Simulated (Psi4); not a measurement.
CH6Si, charge -1, doublet, at the geometry of the source list (a state made from the parent by changing its charge; the spin is typed, not shown lowest) (a gas-phase anion, which may not be bound at this level); MP2/6-31G** run with Psi4.

Here is a job for Psi4.
```
memory 2 GB

molecule {
-1 2
Si   -0.90600000    0.10350000   -0.02030000
C     0.97630000   -0.11150000    0.02190000
H    -1.47950000   -0.79850000   -1.02150000
H    -1.23290000    1.48800000   -0.36840000
H    -1.46450000   -0.21230000    1.29620000
H     1.25200000   -1.13100000    0.27800000
H     1.43280000    0.54590000    0.75700000
H     1.42180000    0.11590000   -0.94280000
}

set {
  basis 6-31g**
  reference uhf
}

energy('mp2')
print_variables()
```

It wrote (shortened):

```
    SCF Algorithm Type (re)set to DF.

   => Loading Basis Set <=

    Name: 6-31G**
    Role: ORBITAL
    Keyword: BASIS

         ---------------------------------------------------------
                                   SCF
               by Justin Turney, Rob Parrish, Andy Simmonett
                          and Daniel G. A. Smith
                              UHF Reference
         ---------------------------------------------------------

  ==> Geometry <==

    Molecular point group: c1
    Full point group: C1

    Geometry (in Angstrom), charge = -1, multiplicity = 2:

       Center              X                  Y                   Z               Mass
    ------------   -----------------  -----------------  -----------------  -----------------
         SI          -0.608277458695     0.069481255646    -0.013637298637    27.976926534650
         C            1.274022541305    -0.145518744354     0.028562701363    12.000000000000
         H           -1.181777458695    -0.832518744354    -1.014837298637     1.007825032230
         H           -0.935177458695     1.453981255646    -0.361737298637     1.007825032230
         H           -1.166777458695    -0.246318744354     1.302862701363     1.007825032230
         H            1.549722541305    -1.165018744354     0.284662701363     1.007825032230
         H            1.730522541305     0.511881255646     0.763662701363     1.007825032230
         H            1.719522541305     0.081881255646    -0.936137298637     1.007825032230

  Running in c1 symmetry.

  Rotational constants: A =      1.90300  B =      0.35986  C =      0.35985 [cm^-1]
  Rotational constants: A =  57050.56368  B =  10788.20834  C =  10788.14540 [MHz]
  Nuclear repulsion =   62.776689929838028

  Charge       = -1
  Multiplicity = 2
  Electrons    = 27
  Nalpha       = 14
  Nbeta        = 13

  ==> Algorithm <==

  SCF Algorithm Type is DF.
  DIIS enabled.
  MOM disabled.
  Fractional occupation disabled.
  Guess Type is SAD.
  Energy threshold   = 1.00e-08
  Density threshold  = 1.00e-08
  Integral threshold = 1.00e-12

  ==> Primary Basis <==

  Basis Set: 6-31G**
    Blend: 6-31G**
    Number of shells: 32
    Number of basis functions: 64
    Number of Cartesian functions: 64
    Spherical Harmonics?: false
    Max angular momentum: 2

   => Loading Basis Set <=

    Name: (6-31G** AUX)
    Role: JKFIT
    Keyword: DF_BASIS_SCF

  ==> Integral Setup <==

  SCF_SUBTYPE=INCORE selected. In-core MEM_DF algorithm will be used.
  Using in-core AOs.

  ==> MemDFJK: Density-Fitted J/K Matrices <==

    J tasked:                   Yes
    K tasked:                   Yes
    wK tasked:                   No
    Algorithm:                 Core
    Schwarz Cutoff:           1E-12
    Mask sparsity (%):       0.0488
    Fitting Condition:        1E-10

   => Auxiliary Basis Set <=

  Basis Set: (6-31G** AUX)
    Blend: CC-PVDZ-JKFIT
    Number of shells: 114
    Number of basis functions: 361
    Number of Cartesian functions: 361
    Spherical Harmonics?: false
    Max angular momentum: 3

  Minimum eigenvalue in the overlap matrix is 8.8739538817E-03.
  Reciprocal condition number of the overlap matrix is 1.4226248519E-03.
    Using symmetric orthogonalization.

  ==> Pre-Iterations <==

  SCF Guess: Superposition of Atomic Densities via on-the-fly atomic UHF (no occupation information).

   -------------------------
    Irrep   Nso     Nmo
   -------------------------
     A         64      64
   -------------------------
    Total      64      64
   -------------------------

  ==> Iterations <==

                           Total Energy        Delta E     RMS |[F,P]|

   @DF-UHF iter SAD:  -329.58670463180749   -3.29587e+02   0.00000e+00
   @DF-UHF iter   1:  -330.02432625617007   -4.37622e-01   6.10013e-03 DIIS/ADIIS
   @DF-UHF iter   2:  -330.11579123112648   -9.14650e-02   2.88188e-03 DIIS/ADIIS
   @DF-UHF iter   3:  -330.13436156297507   -1.85703e-02   4.82413e-04 DIIS/ADIIS
   @DF-UHF iter   4:  -330.13595594798494   -1.59439e-03   1.40646e-04 DIIS/ADIIS
   @DF-UHF iter   5:  -330.13609679185470   -1.40844e-04   5.31663e-05 DIIS
   @DF-UHF iter   6:  -330.13613013075263   -3.33389e-05   2.23225e-05 DIIS
   @DF-UHF iter   7:  -330.13613770831643   -7.57756e-06   6.82135e-06 DIIS
   @DF-UHF iter   8:  -330.13613846213917   -7.53823e-07   2.20462e-06 DIIS
   @DF-UHF iter   9:  -330.13613854297205   -8.08329e-08   6.78399e-07 DIIS
   @DF-UHF iter  10:  -330.13613854948096   -6.50891e-09   2.05931e-07 DIIS
   @DF-UHF iter  11:  -330.13613854995384   -4.72880e-10   6.29969e-08 DIIS
   @DF-UHF iter  12:  -330.13613854999818   -4.43379e-11   2.00160e-08 DIIS
   @DF-UHF iter  13:  -330.13613855000222   -4.03588e-12   6.42170e-09 DIIS
  Energy and wave function converged.

  ==> Post-Iterations <==

   @Spin Contamination Metric:   6.711576573E-03
   @S^2 Expected:                7.500000000E-01
   @S^2 Observed:                7.567115766E-01
   @S   Expected:                5.000000000E-01
   @S   Observed:                5.000000000E-01

    Orbital Energies [Eh]
    ---------------------

    Alpha Occupied:

[...]
    Alpha Virtual:

[...]
    Beta Occupied:

[...]
      13A     -0.227499

    Beta Virtual:

[...]
    Final Occupation by Irrep:
              A
    DOCC [    13 ]
    SOCC [     1 ]
    NA   [    14 ]
    NB   [    13 ]

  @DF-UHF Final Energy:  -330.13613855000222

   => Energetics <=

    Nuclear Repulsion Energy =             62.7766899298380281
    One-Electron Energy =                -585.8017307388972768
    Two-Electron Energy =                 192.8889022590569766
    Total Energy =                       -330.1361385500022152

  UHF NO Occupations:
  HONO-2 :   12  A 1.9996391
  HONO-1 :   13  A 1.9975949
  HONO-0 :   14  A 1.0000000
  LUNO+0 :   15  A 0.0024051
  LUNO+1 :   16  A 0.0003609
  LUNO+2 :   17  A 0.0003609
  LUNO+3 :   18  A 0.0001710

Computation Completed

Properties will be evaluated at   0.000000,   0.000000,   0.000000 [a0]

Properties computed using the SCF density matrix

 Multipole Moments:

 ------------------------------------------------------------------------------------
     Multipole            Electronic (a.u.)      Nuclear  (a.u.)        Total (a.u.)
 ------------------------------------------------------------------------------------

 L = 1.  Multiply by 2.5417464519 to convert [e a0] to [Debye]
 Dipole X            :         -0.0373679            1.5954695            1.5581015
 Dipole Y            :          0.0043546           -0.1823347           -0.1779800
 Dipole Z            :         -0.0008000            0.0357730            0.0349730
 Magnitude           :                                                    1.5686237

 ------------------------------------------------------------------------------------

  //>>>>>>>>>>>>>>>>>>>>>>>>>>>>>>>>>>>//
  //               DFMP2               //
  //<<<<<<<<<<<<<<<<<<<<<<<<<<<<<<<<<<<//

   => Loading Basis Set <=

    Name: (6-31G** AUX)
    Role: RIFIT
    Keyword: DF_BASIS_MP2

	 --------------------------------------------------------
	                          DF-MP2
	      2nd-Order Density-Fitted Moller-Plesset Theory

	        Rob Parrish, Justin Turney, Andy Simmonett,
	           Ed Hohenstein, and C. David Sherrill
	 --------------------------------------------------------

	 --------------------------------------------------------
	                 NBF =    64, NAUX =   216
	 --------------------------------------------------------
	   CLASS    FOCC     OCC    AOCC    AVIR     VIR    FVIR
	   ALPHA       0      14      14      50      50       0
	    BETA       0      13      13      51      51       0
	 --------------------------------------------------------

	-----------------------------------------------------------
	 ==================> DF-MP2 Energies <====================
	-----------------------------------------------------------
	 Reference Energy          =    -330.1361385500022152 [Eh]
	 Singles Energy            =      -0.0000000000000000 [Eh]
	 Same-Spin Energy          =      -0.0538088489049914 [Eh]
	 Opposite-Spin Energy      =      -0.2257601909380448 [Eh]
	 Correlation Energy        =      -0.2795690398430363 [Eh]
	 Total Energy              =    -330.4157075898452263 [Eh]
	-----------------------------------------------------------
	 ================> DF-SCS-MP2 Energies <==================
	-----------------------------------------------------------
	 SCS Same-Spin Scale       =       0.3333333333333333 [-]
	 SCS Opposite-Spin Scale   =       1.2000000000000000 [-]
	 SCS Same-Spin Energy      =      -0.0179362829683305 [Eh]
	 SCS Opposite-Spin Energy  =      -0.2709122291256538 [Eh]
	 SCS Correlation Energy    =      -0.2888485120939843 [Eh]
	 SCS Total Energy          =    -330.4249870620961929 [Eh]
	-----------------------------------------------------------

  Variable Map:
  ----------------------------------------------------------------------------
[...]
  Array Variable Map:
  ----------------------------------------------------------------------------
[...]
[...]
```
